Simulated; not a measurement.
## Molecular dynamics of CH6Si + H3N

Input:

```yaml
crystal:
  periodic: [false, false, false]
  atoms:
    - { symbol: "N", position_ang: [-0.274336, 0.535186, -1.923105] }
    - { symbol: H, position_ang: [-0.742956, 1.430874, -1.820864] }
    - { symbol: H, position_ang: [0.621565, 0.730664, -2.361251] }
    - { symbol: H, position_ang: [-0.817337, 0.002594, -2.597783] }
    - { symbol: C, position_ang: [0.336525, -1.302631, 0.890232] }
    - { symbol: Si, position_ang: [-0.014056, 0.510887, 1.230653] }
    - { symbol: H, position_ang: [-0.395948, -1.943381, 1.392936] }
    - { symbol: H, position_ang: [1.332274, -1.583886, 1.249355] }
    - { symbol: H, position_ang: [0.282795, -1.480253, -0.186664] }
    - { symbol: H, position_ang: [-1.390775, 0.918168, 0.828639] }
    - { symbol: H, position_ang: [0.977022, 1.424179, 0.592091] }
    - { symbol: H, position_ang: [0.085127, 0.757701, 2.70576] }
basis:
  gaussian: { orbitals: "6-31G*" }
hamiltonian:
  xc: pbe0
  dispersion: d4
md:
  timestep: 0.5
  n_steps: 250
  ensemble: nvt_langevin
  temperature: 300.0
  initial_velocities: maxwell_boltzmann
  seed: 902549
  friction: 0.01
scf:
  lower_state_search: "off"
```

Run as:

```bash
$ dft run input.yaml --threads 1 --pin off --max-ram 2048MiB --backend cpu --events-out ev --progress --plain --runs-dir out
```

It starts from a relaxed structure.

Output, in part (step lines, the closing report, with atoms numbered from 0):

```
md step     0: t =     0.00 fs  T =   275.0 K  F+E_penalty+E_count = -10544.19857450 eV  E_kin = 0.426558 eV  (13 SCF iters)
md step     1: t =     0.50 fs  T =   268.3 K  F+E_penalty+E_count = -10544.18648019 eV  E_kin = 0.416156 eV  (18 SCF iters)
md step     2: t =     1.00 fs  T =   246.7 K  F+E_penalty+E_count = -10544.15478941 eV  E_kin = 0.382661 eV  (18 SCF iters)
md step     3: t =     1.50 fs  T =   217.8 K  F+E_penalty+E_count = -10544.11363242 eV  E_kin = 0.337909 eV  (19 SCF iters)
md step     4: t =     2.00 fs  T =   206.9 K  F+E_penalty+E_count = -10544.07255896 eV  E_kin = 0.320972 eV  (19 SCF iters)
md step     5: t =     2.50 fs  T =   182.5 K  F+E_penalty+E_count = -10544.03845497 eV  E_kin = 0.283058 eV  (20 SCF iters)
md step     6: t =     3.00 fs  T =   155.9 K  F+E_penalty+E_count = -10544.01309796 eV  E_kin = 0.241832 eV  (14 SCF iters)
md step     7: t =     3.50 fs  T =   148.5 K  F+E_penalty+E_count = -10543.99595933 eV  E_kin = 0.230282 eV  (13 SCF iters)
[... lines left out ...]
Total energy: -10543.80450850 eV, -387.4776688398 hartree
Atom 0 at    -0.428415     0.081104    -1.970664 Å, force    -2.786350     0.555277    -0.354900 eV/Å
Atom 1 at    -0.654314     0.826641    -2.640974 Å, force     0.140543    -0.254413     0.429765 eV/Å
Atom 2 at     0.517900    -0.120492    -2.083501 Å, force     1.920022    -0.759463    -0.429293 eV/Å
Atom 3 at    -1.024644    -0.718120    -2.251535 Å, force     0.830540     0.482254     0.252140 eV/Å
Atom 4 at     0.284909    -1.413373     0.788174 Å, force     0.119002     0.052447     0.116694 eV/Å
Atom 5 at    -0.200703     0.378562     1.111331 Å, force    -0.685306     2.027163    -0.517567 eV/Å
Atom 6 at    -0.469828    -1.998633     1.352397 Å, force     0.605632    -0.102334    -0.221324 eV/Å
Atom 7 at     1.314438    -1.572891     1.180905 Å, force    -0.679822    -0.161786    -0.015597 eV/Å
Atom 8 at     0.272590    -1.716145    -0.270619 Å, force    -0.094973     0.165519     0.359321 eV/Å
Atom 9 at    -1.542061     0.916439     0.510135 Å, force     0.857946    -0.745441     0.567852 eV/Å
Atom 10 at     0.791328     1.510082     0.617517 Å, force    -0.534282    -1.162795     0.538974 eV/Å
Atom 11 at    -0.388838     0.522776     2.639847 Å, force     0.307047    -0.096428    -0.726066 eV/Å
Dipole moment:     0.095520    -0.324537    -0.570875 e Å
```

The steps, from the saved trajectory:

```csv
time (fs),T (K),potential energy less start (eV)
0,275,0.000
4,148,0.211
8,133,0.266
12,154,0.223
16,152,0.268
20,124,0.259
24,139,0.251
28,176,0.228
32,207,0.196
36,239,0.226
40,207,0.265
44,201,0.241
48,165,0.321
52,145,0.366
56,179,0.345
60,312,0.167
64,227,0.347
68,299,0.241
72,256,0.301
76,240,0.354
80,125,0.525
84,223,0.418
88,249,0.478
92,410,0.291
96,282,0.462
100,436,0.234
104,298,0.438
108,314,0.425
112,205,0.589
116,361,0.349
120,315,0.405
124,313,0.368
```

All steps were run. A run of 0.12 ps of so small a system gives no equilibrium averages.

The same pairs are bonded in the first frame and the last. Pairs count as bonded within 1.25 times the sum of covalent radii (0.12 Å more for H–H).

Last frame:

```xyz
12
Properties=species:S:1:pos:R:3
N -0.428 0.081 -1.971
H -0.654 0.827 -2.641
H 0.518 -0.120 -2.083
H -1.025 -0.718 -2.252
C 0.285 -1.413 0.788
Si -0.201 0.379 1.111
H -0.470 -1.999 1.352
H 1.314 -1.573 1.181
H 0.273 -1.716 -0.271
H -1.542 0.916 0.510
H 0.791 1.510 0.618
H -0.389 0.523 2.640
```

Run time: 14 min on 1 thread of Arm Neoverse N1, with other jobs on the host, peak memory 0.11 GiB.
